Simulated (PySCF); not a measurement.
Some computed properties have been withheld. Give your best values.

Species: C₃H₇OS (charge -1).
Numbering: `[CH3:1][O:2][CH2:3][CH2:4][S-:5]` (hydrogens: H6, H7, H8 on C1; H9, H10 on C3; H11, H12 on C4)

Conformer (atom-mapped SMILES and torsion angles): `[CH3:1][O:2][CH2:3][CH2:4][S-:5]`: C1–O2–C3–C4 76°, O2–C3–C4–S5 -78°.

```json
{"property": "point group", "level": "PBE0-D3(BJ)/def2-SVP", "value": "?"}
{"property": "rotational constants A, B, C", "level": "PBE0-D3(BJ)/def2-SVP", "value": "6.841, 2.503, 1.966 GHz"}
{"property": "HOMO energy", "level": "PBE0/pcSseg-1", "value": "0.39 eV"}
{"property": "LUMO energy", "level": "PBE0/pcSseg-1", "value": "?"}
{"property": "13C chemical shifts (computed TMS as zero) by class", "level": "GIAO PBE0/pcSseg-1", "value": "?"}
{"property": "1H chemical shifts (computed TMS as zero) by class", "level": "GIAO PBE0/pcSseg-1", "value": "4.46 (H6/H7/H8), 3.28 (H9/H10), 2.80 (H11/H12) ppm"}
{"property": "isotropic shieldings of nuclei other than C and H, by class", "level": "GIAO PBE0/pcSseg-1", "value": "296 (O2), 598 (S5) ppm"}
```

The electronic properties come from PySCF, for the isolated species, density fitting. One conformer (not necessarily the lowest) at the PBE0-D3(BJ)/def2-SVP geometry, without solvent or vibrations. NMR classes are plain means over equivalent atoms (diastereotopic ones count apart unless rotation or inversion swaps them), as if these changed places fast; in this geometry the members of some classes differ. The HOMO energy is positive, so at this level the finite basis confines the outermost electrons. No diffuse functions stand in pcSseg-1, which bears on an anion's orbital energies.

(1) What is the point group?

(2) What is the LUMO energy?

(3) The 13C chemical shifts (computed TMS as zero) by class?

## Answers

(1) C1.

(2) 5.72 eV.

(3) 83.4 (C3), 63.0 (C1), 43.8 (C4) ppm.

With B = h/(8π²I), that is 505.379 GHz u Å² over I, the principal moments of inertia are 73.9, 201.9 and 257.1 u Å² (most abundant isotopes). The rotational constants make it an asymmetric top with κ = (2B − A − C)/(A − C) = -0.78, nearer the prolate limit (−1).

For the geometry optimisation (PBE0-D3(BJ)/def2-SVP), on one thread, Arm Neoverse V1, on a shared host, this took 31 s.
